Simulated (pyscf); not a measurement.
Optimised with ωB97X-D3(BJ)/def2-SVP in PySCF.

Problem. HO–Hf(OH)(F)–F + H₂ → H₂O + HO–HfH(F)–F
Surface: singlet. Broken: Hf–O, H–H. Formed: H–O, H–Hf. Give ΔE‡ and ΔE from r²SCAN/def2-TZVP, relative to the separated reactants.

Solution. ΔE‡ = 29.4 kcal/mol, ΔE = +38.4 kcal/mol. ωB97M-D3(BJ)/def2-TZVP gives 31.6 kcal/mol and +35.6 kcal/mol. Zero-point energy shifts the barrier by +2.4 kcal/mol. It is a four-centre exchange, with an imaginary mode of 1065i cm⁻¹. On the product side the descent ends in an adduct with a Hf–O contact, 18.7 kcal/mol under the separated species and 12.4 kcal/mol under the saddle at ωB97X-D3(BJ)/def2-TZVP. At r²SCAN the saddle lies under the separated products, which points to a path from their complex (located at ωB97X-D3(BJ) alone), and parting the products costs more than the saddle. What is counted as broken (Hf–O) persists as a longer contact in the product adduct; parting that adduct is a step of its own. At the saddle there is also a short H–Hf contact that neither side keeps. One saddle was located; it need not be the lowest between these sides. Elements past Kr carry the def2 core potentials, without spin-orbit coupling.
